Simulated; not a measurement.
Task: a short molecular-dynamics run of BFH2O, SMILES OBF, with the program, Python API. Give the script and its output. Level of theory: PBE0, 6-31G basis, multiplicity 1, D3BJ dispersion.

```xyz
5

O    -1.0176   -0.3713   -0.0126
B     0.3623   -0.1108    0.1555
F     1.2567   -0.4597   -0.9106
H    -1.3251    0.5285   -0.4246
H     0.7735    0.3395    1.1509
```

`md_bfh2o.py`:
```python
import logging
import sys

import dft as az
import numpy as np

logging.basicConfig(stream=sys.stdout, format="[%(levelname)s] %(message)s")
logger = logging.getLogger("dft_job")
logger.setLevel(logging.INFO)

BASIS = "6-31G"
FUNCTIONAL = "PBE0"
VDW = "d3bj"
N_STEPS = 20
TEMPERATURE_K = 200

geometry_ang = [
    ("O", (-1.0176, -0.3713, -0.0126)),
    ("B", (0.3623, -0.1108, 0.1555)),
    ("F", (1.2567, -0.4597, -0.9106)),
    ("H", (-1.3251, 0.5285, -0.4246)),
    ("H", (0.7735, 0.3395, 1.1509)),
]
mol = az.Crystal.molecule()
for symbol, xyz in geometry_ang:
    mol = mol.atom(symbol, xyz)

calculation = (
    mol.calculation()
    .basis(gaussian=BASIS)
    .functional(FUNCTIONAL, dispersion=VDW)
    .md("nve", timestep=0.25, steps=N_STEPS, temperature=TEMPERATURE_K, initial_velocities="maxwell_boltzmann", seed=15)
)
frames = []
res = calculation.session().plan().execute(on_event=lambda e: frames.append(e["data"]) if e["event"] == "md_step" else None)
logger.info("t (fs)   E_pot (eV)      E_kin (eV)   T (K)   d(0-1) (A)")
for f in frames[::3]:
    xyz = np.array(f["positions_ang"])
    logger.info(f"{f['time_fs']:6.2f} {f['lagrangian_ev']:14.5f} {f['e_kin_ev']:10.5f} {f['temperature_k']:8.1f} {np.linalg.norm(xyz[0] - xyz[1]):9.4f}")
kept = np.array([f["conserved_ev"] for f in frames])
logger.info(f"conserved energy moves by at most {1000 * np.ptp(kept):.3f} meV")
symbols = [site.symbol for site in mol.cartesian_sites]
with open("last_frame.xyz", "w") as handle:
    handle.write(f"{len(symbols)}\nt = {frames[-1]['time_fs']} fs\n")
    handle.writelines("{:2s} {:10.5f} {:10.5f} {:10.5f}\n".format(s, *xyz) for s, xyz in zip(symbols, frames[-1]["positions_ang"]))
```

Output of `python md_bfh2o.py`:
```text
[INFO] t (fs)   E_pot (eV)      E_kin (eV)   T (K)   d(0-1) (A)
[INFO]   0.00    -5467.20767    0.07756    200.0    1.4143
[INFO]   0.75    -5467.21391    0.08383    216.2    1.4174
[INFO]   1.50    -5467.24940    0.11925    307.5    1.4199
[INFO]   2.25    -5467.30470    0.17440    449.7    1.4216
[INFO]   3.00    -5467.36017    0.22976    592.5    1.4223
[INFO]   3.75    -5467.40256    0.27222    702.0    1.4221
[INFO]   4.50    -5467.44066    0.31047    800.6    1.4208
[INFO] conserved energy moves by at most 0.325 meV
```

`last_frame.xyz`, as written:
```text
5
t = 5.0 fs
O    -1.02635   -0.35040   -0.00775
B     0.36871   -0.13689    0.14282
F     1.26323   -0.45309   -0.90469
H    -1.45472    0.35305   -0.45810
H     0.85033    0.33825    1.13196
```

Caveats:
- Total energies depend on the basis set; only differences at equal settings carry meaning.
- The trajectory is only some femtoseconds long, so its temperature is not equilibrated; where the script doesn't relax first, it starts from a rough generated geometry.
- The temperature counts the internal degrees of freedom alone.
- Finished in 15 s on 1 thread of Arm Neoverse V1, on a shared host, peak memory 0.15 GiB.

(Lines on the test bed's own set-up are left out of the output.)
